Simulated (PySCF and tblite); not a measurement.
The numbers below are computed, except where a source is named.
2-methoxyethanol, C₃H₈O₂, numbered as in [CH3:1][O:2][CH2:3][CH2:4][OH:5].

Conformers came from 150 starts (ETKDG and KDG, MMFF94s, GFN2-xTB); geometries are GFN2-xTB. Free energies are B3LYP-D3(BJ)/pcSseg-1 (IEF-PCM, acetonitrile) single points with GFN2-xTB rigid-rotor and vibrational terms (modes under about 100 cm⁻¹ blended into free rotors). Symmetry numbers and mirror images are counted. Conformers within 3 kcal/mol (GFN2-xTB free energy) were kept, 10 at most. (PySCF 2.14, tblite 0.8.)

Torsions listed: C1–O2–C3–C4, O2–C3–C4–O5, C3–C4–O5–H5. Of a mirror pair one member is shown.

```
conformer              shape   symmetry  E(GFN2) kcal/mol
        1   74°, 173°, -178°  C1 (pair)              2.55
        2   180°, 180°, 180°         Cs              2.58
        3     80°, 58°, -40°  C1 (pair)              0.37
        4    -74°, 86°, 178°  C1 (pair)              2.42
        5    179°, -63°, 51°  C1 (pair)              0.00
        6  -72°, -169°, -59°  C1 (pair)              1.67
        7  -178°, -177°, 62°  C1 (pair)              1.59
        8    73°, 173°, -60°  C1 (pair)              1.12
        9     -70°, 82°, 60°  C1 (pair)              1.50
```

Problem. Which of these conformers is the most populated at 298.15 K, and with what share?

Solution. Conformer 5, about 72 %.

Problem. Give the DFT energies and free energies relative to the lowest, and all weights.

Solution. 
| conformer | shape | E(DFT) kcal/mol | G(298.15 K) kcal/mol | weight % |
| --- | --- | --- | --- | --- |
| 1 | 74°, 173°, -178° | 3.29 | 2.98 | 0.5 |
| 2 | 180°, 180°, 180° | 2.38 | 2.33 | 1.4 |
| 3 | 80°, 58°, -40° | 0.78 | 0.83 | 17.7 |
| 4 | -74°, 86°, 178° | 2.76 | 2.60 | 0.9 |
| 5 | 179°, -63°, 51° | 0.00 | 0.00 | 71.5 |
| 6 | -72°, -169°, -59° | 2.93 | 2.79 | 0.6 |
| 7 | -178°, -177°, 62° | 1.85 | 1.55 | 5.3 |
| 8 | 73°, 173°, -60° | 2.70 | 2.63 | 0.8 |
| 9 | -70°, 82°, 60° | 2.32 | 2.41 | 1.2 |

Problem. How does its share change from 200 K to 400 K?

Solution. From 86 % to 58 %; the mixing entropy goes from 2.35 to 4.04 cal/(mol K).


Conformer gaps in pcSseg-1 on xTB geometries can be 2 kcal/mol off for S=O, P=O and other polar bonds.

The calculation behind this (13 atoms in its input) took 2.2 min (wall time) on one thread of Intel Xeon Platinum 8581C. The host was shared with other jobs, which can slow a run.
